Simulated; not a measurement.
The molecule NaCl, closed-shell singlet (the spin of the measured ground state).

The constants come from a fifth-degree fit in 1/R (seven points, main isotopes). In def2 and cc sets the state is the lowest found near the PBE0 minimum, followed along R. The singlet is held restricted.

Correlated levels freeze the inner cores; with def2 sets outer-core shells near the valence are correlated too.

Programs: an electronic-structure code (Gaussian basis) for Hartree–Fock, density functionals and correlated methods. Values without a source in brackets are computed.

Energies at CCSD/def2-QZVPP:

```
R (Å)       E (hartree)
--------  -------------
2.192675  -621.88741754
2.251618  -621.89032446
2.305846  -621.89176028
2.367146  -621.89223432
2.428447  -621.89173974
2.499178  -621.89024459
2.581698  -621.88758065
```

With a reduced mass of 13.8707 u, find the minimum, the force constant and the constants.

A fifth-degree polynomial in 1/R puts the minimum at r_e = 2.3640 Å with force constant 113 N/m. Then ω_e = (1/2πc)√(k/μ) = 372 cm⁻¹ and B_e = h/(8π²cμr_e²) = 0.2175 cm⁻¹; the cubic and quartic terms give α_e = 0.0016 and ω_e x_e = 2.1 cm⁻¹.

The program is a quantum-chemistry and plane-wave code.
